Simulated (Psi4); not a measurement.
# CHClF2 (difluorochloromethane): PBE/6-311+G(d,p)

What is the vertical singlet–triplet gap of CHClF2 (difluorochloromethane) at PBE/6-311+G**? 

The calculation is run with Psi4 1.11.

4 further runs of the same task are left out: 3 that didn't finish, 1 set aside as unsound or not needed.

**1. Starting point**

CHClF2 has 5 atoms, charge 0, and is taken as a singlet. As SMILES, `FC(F)Cl`. The coordinates come from a PBE0-D4/def2-TZVP relaxation.

Bond lengths: F1–C2 1.334 Å, C2–F3 1.334 Å, C2–Cl4 1.763 Å, C2–H5 1.090 Å. Angles: F1–C2–F3 108.3°, F1–C2–Cl4 109.7°, F3–C2–Cl4 109.7°, F1–C2–H5 110.0°, F3–C2–H5 110.0°, Cl4–C2–H5 109.0°.

**2. Energy and gradient at PBE/6-311+G(d,p)**

Contents of chclf2.dat:

```
memory 1.6 GB

molecule {
  F      0.038900    -0.568100     1.222300
  C      0.109400     0.023600     0.028300
  F      0.844200    -0.745900    -0.776900
  Cl    -1.511000     0.208900    -0.640800
  H      0.568600     1.007800     0.125800
  symmetry c1
}

set {
  basis                6-311+G**
  puream               true
  e_convergence        1e-09
  d_convergence        1e-08
  scf_type             pk
  dft_radial_points    99
  dft_spherical_points 590
}

gradient('pbe')
```

Run with:

```console
$ psi4 chclf2.dat chclf2.out -n 1
```

chclf2.out:

```text
[...]
  Running in c1 symmetry.
[...]
  Nuclear repulsion =  168.406744960820134
[...]
  Multiplicity = 1
[...]
  Nalpha       = 21
  Nbeta        = 21
[...]
    Number of basis functions: 102
[...]
   @RKS iter   1:  -698.17319306771151   -3.68175e-02   4.68121e-03 DIIS/ADIIS
[...]
   @RKS iter  12:  -698.25471845012703    6.82121e-13   7.66304e-10 DIIS
[...]
    Orbital Energies [Eh]
    ---------------------
    Doubly Occupied:
       1A   -100.713949     2A    -24.301068     3A    -24.301026
       4A    -10.110524     5A     -9.208393     6A     -7.035357
       7A     -7.023656     8A     -7.023477     9A     -1.209180
      10A     -1.145599    11A     -0.813624    12A     -0.645060
      13A     -0.543218    14A     -0.539021    15A     -0.502685
      16A     -0.404210    17A     -0.401486    18A     -0.382636
      19A     -0.341115    20A     -0.302893    21A     -0.302360
[...]
  @RKS Final Energy:  -698.25471845012703
   => Energetics <=
    Nuclear Repulsion Energy =            168.4067449608201343
    One-Electron Energy =               -1300.1068350156861015
    Two-Electron Energy =                 487.9716873431930253
    DFT Exchange-Correlation Energy =     -54.5263157384540520
    Empirical Dispersion Energy =           0.0000000000000000
    VV10 Nonlocal Energy =                  0.0000000000000000
    Total Energy =                       -698.2547184501270294
[...]
 Multipole Moments:
 ------------------------------------------------------------------------------------
     Multipole            Electronic (a.u.)      Nuclear  (a.u.)        Total (a.u.)
 ------------------------------------------------------------------------------------
 L = 1.  Multiply by 2.5417464519 to convert [e a0] to [Debye]
 Dipole X            :         -0.1374530            0.3419783            0.2045253
 Dipole Y            :         -1.1077943            1.6382840            0.5304897
 Dipole Z            :          0.0429549           -0.0079884            0.0349665
 Magnitude           :                                                    0.5696250
[...]
  -Total Gradient:
     Atom            X                  Y                   Z
    ------   -----------------  -----------------  -----------------
       1        0.000744073010     0.008024642306    -0.018127158367
       2        0.001124660667    -0.011269762185     0.001389920593
       3       -0.011480206208     0.010750555426     0.012188837834
       4        0.012237866267    -0.002047204849     0.005116903750
       5       -0.002583392024    -0.005430115043    -0.000553663551
[...]
```

It took 34 s on 1 thread of Intel Xeon Platinum 8259CL at 2.50GHz (Skylake/Cascade Lake), shared host; peak memory 0.65 GiB.

**3. The triplet**

Contents of input.inp:

```
memory 1600 MB

molecule m {
  0 3
  F
  C 1 1.334434
  F 2 1.334319 1 108.25988
  Cl 2 1.762875 3 109.74064 1 -119.74614
  H 2 1.090422 3 110.03349 1 120.27493
  units angstrom
  symmetry c1
}

set {
  basis                6-311+G**
  reference            uks
  puream               true
  e_convergence        1e-09
  d_convergence        1e-08
  scf_type             pk
  dft_radial_points    99
  dft_spherical_points 590
  maxiter              100
}

E, wfn = gradient("pbe", return_wfn=True)
oeprop(wfn, "MULLIKEN_CHARGES", "LOWDIN_CHARGES", "DIPOLE")
```

Run with:

```console
$ psi4 input.inp input.out -n 1
```

input.out, shortened:

```text
[...]
  Running in c1 symmetry.
[...]
  Nuclear repulsion =  168.406760218240407
[...]
  Multiplicity = 3
[...]
  Nalpha       = 22
  Nbeta        = 20
[...]
    Number of basis functions: 102
[...]
   @UKS iter   1:  -697.83682968612447    2.99547e-01   5.75812e-03 DIIS/ADIIS
[...]
   @UKS iter  18:  -697.98961430900499   -8.03766e-11   8.36345e-09 DIIS
[...]
   @S^2 Observed:                2.002106420E+00
[...]
  @UKS Final Energy:  -697.98961430900499
   => Energetics <=
    Nuclear Repulsion Energy =            168.4067602182404073
    One-Electron Energy =               -1299.1065433064393346
    Two-Electron Energy =                 487.2302793074502461
    DFT Exchange-Correlation Energy =     -54.5201105282562395
    Empirical Dispersion Energy =           0.0000000000000000
    VV10 Nonlocal Energy =                  0.0000000000000000
    Total Energy =                       -697.9896143090049918
[...]
  -Total Gradient:
     Atom            X                  Y                   Z
    ------   -----------------  -----------------  -----------------
       1        0.008709683445    -0.001791092022     0.030142024762
       2        0.082778539845     0.069026326338     0.049967232576
       3        0.008712952033     0.028123889628    -0.011168165674
       4       -0.124440645554    -0.079734368326    -0.057641842389
       5        0.024185603219    -0.015623192912    -0.011298141440
[...]
 Multipole Moments:
 ------------------------------------------------------------------------------------
     Multipole            Electronic (a.u.)      Nuclear  (a.u.)        Total (a.u.)
 ------------------------------------------------------------------------------------
 L = 1.  Multiply by 2.5417464519 to convert [e a0] to [Debye]
 Dipole X            :          0.7685153           -1.0749168           -0.3064016
 Dipole Y            :         -0.8703956            1.0395051            0.1691096
 Dipole Z            :         -0.6291150            0.7516444            0.1225294
 Magnitude           :                                                    0.3708010
[...]
  Mulliken Charges: (a.u.)
   Center  Symbol    Alpha    Beta     Spin     Total
       1     F     4.52716  4.50784  0.01932 -0.03500
       2     C     3.38391  2.99038  0.39353 -0.37429
       3     F     4.52709  4.50777  0.01933 -0.03486
[...]
```

Wall time 60 s (1 thread of Intel Xeon Platinum 8259CL at 2.50GHz (Skylake/Cascade Lake), shared host); peak memory 0.65 GiB.

**4. What came out**

At PBE/6-311+G**:

| quantity | value |
| --- | --- |
| singlet: total energy | -698.25472 Eh |
| singlet: dipole moment | 1.45 D |
| singlet: HOMO energy | -8.23 eV |
| singlet: LUMO energy | -0.93 eV |
| singlet: HOMO–LUMO gap | 7.30 eV |
| singlet: largest force on an atom | 1.023 eV/Å |
| triplet: total energy | -697.98961 Eh |
| triplet: dipole moment | 0.94 D |
| triplet: HOMO energy (highest over α and β) | -1.65 eV |
| triplet: ⟨S²⟩ | 2.002 |
| triplet: largest force on an atom | 8.157 eV/Å |
| vertical energy of the triplet above the singlet | 7.214 eV |

At this shape the triplet lies 7.21 eV (696 kJ/mol) above the singlet. The largest force (singlet) is 1.02 eV/Å: the shape isn't a stationary point for this species at this level. Mulliken charges (triplet) run from -0.37 on C2 to +0.23 on H5; in a basis this large or diffuse they mean little.
